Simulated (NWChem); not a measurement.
trifluoromethane (CHF3); SMILES C(F)(F)F

All runs: NWChem. Pople sets run with spherical d functions. STO-3G and 3-21G are far too small for this property and stand as cheap habits. Structure relaxed at the PBE-D3(BJ)/def2-SVP level. Vertical excitations in the gas phase; the lowest state need not have the same character in each row.

```json
[
 {"level": "PBE0/3-21G, TDA", "basis functions": "38", "lowest excitation, singlet (eV)": "13.12", "lowest state with f > 0.02, singlet (eV)": "13.50", "orbital gap (eV)": "14.40"},
 {"level": "PBE0/6-31G*, TDA", "basis functions": "58", "lowest excitation, singlet (eV)": "13.15", "lowest state with f > 0.02, singlet (eV)": "13.22", "orbital gap (eV)": "14.31"},
 {"level": "PBE0/6-31+G*, TDA", "basis functions": "74", "lowest excitation, singlet (eV)": "10.69", "lowest state with f > 0.02, singlet (eV)": "10.69", "orbital gap (eV)": "11.98"},
 {"level": "PBE0/def2-SVP, TDA", "basis functions": "61", "lowest excitation, singlet (eV)": "12.22", "lowest state with f > 0.02, singlet (eV)": "12.22", "orbital gap (eV)": "13.45"},
 {"level": "PBE0/def2-SVPD, TDA", "basis functions": "97", "lowest excitation, singlet (eV)": "10.98", "lowest state with f > 0.02, singlet (eV)": "10.98", "orbital gap (eV)": "12.29"},
 {"level": "PBE0/def2-TZVP, TDA", "basis functions": "130", "lowest excitation, singlet (eV)": "…", "lowest state with f > 0.02, singlet (eV)": "…", "orbital gap (eV)": "…"},
 {"level": "PBE0/aug-cc-pVDZ, TDA", "basis functions": "101", "lowest excitation, singlet (eV)": "10.29", "lowest state with f > 0.02, singlet (eV)": "10.29", "orbital gap (eV)": "11.43"}
]
```

Task: Some entries are withheld; supply them.

Result: 
- PBE0/def2-TZVP, TDA, lowest excitation, singlet (eV): 11.86
- PBE0/def2-TZVP, TDA, lowest state with f > 0.02, singlet (eV): 11.86
- PBE0/def2-TZVP, TDA, orbital gap (eV): 13.18
